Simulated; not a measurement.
Input (RI-MP2/cc-pVTZ):
A basis named .json is the Basis Set Exchange file of that set.

Input:
```yaml
crystal:
  periodic: [false, false, false]
  atoms:
    - {symbol: C, position_ang: [-0.30533261, -1.70728978, 0.02202826]}
    - {symbol: C, position_ang: [0.49586612, -0.60667486, -0.00020802]}
    - {symbol: C, position_ang: [-0.03560035, 0.72219420, -0.00712747]}
    - {symbol: H, position_ang: [0.36628103, -2.59455723, 0.02243663]}
    - {symbol: H, position_ang: [1.59772456, -0.59297275, -0.01500254]}
    - {symbol: N, position_ang: [-0.41337207, 1.81973609, -0.01365582]}
basis:
  gaussian:
    orbitals: cc-pVTZ
    fitting: {mean_field: def2-universal-jkfit, correlation: cc-pVTZ-RIFIT.json}
total_charge: -1
magnetization: {spin_polarized: false}
correlation: {method: mp2, electrons: outside_noble_gas}
```

Output:

```
Functional definition: HF
integrals: 0.07 GiB planned
338 factors; integrals over basis functions are off by at most 9.6e-1 eV
384 factors; integrals over basis functions are off by at most 6.9e-1 eV
mean field: 0.26 GiB planned
mean field evaluation 1: about -4600.9774 eV, gradient 3.1e1 eV
mean field evaluation 2: about -4602.6919 eV, gradient 2.4e1 eV
mean field evaluation 4: about -4603.9361 eV, gradient 2.0e0 eV
mean field evaluation 8: about -4603.9536 eV, gradient 2.0e-6 eV
mean field -4603.95363695 eV, -169.1921754862 hartree, gradient 2.0e-6 eV, S^2 0.000000; 0 other end points of the search recorded, 0 dependent functions left out
4 core orbitals not correlated
reference -4603.95363695 eV, -169.1921754862 hartree; 10, 10 occupied and 134, 134 virtual orbitals, 384 factors
second order -17.86391503 eV of doubles, -0.00000000 eV of singles
Total energy: -4621.81755198 eV, -169.8486622549 hartree
```

It need not be the lowest isomer of its formula. Whether it binds its extra electron was not tested at this geometry.
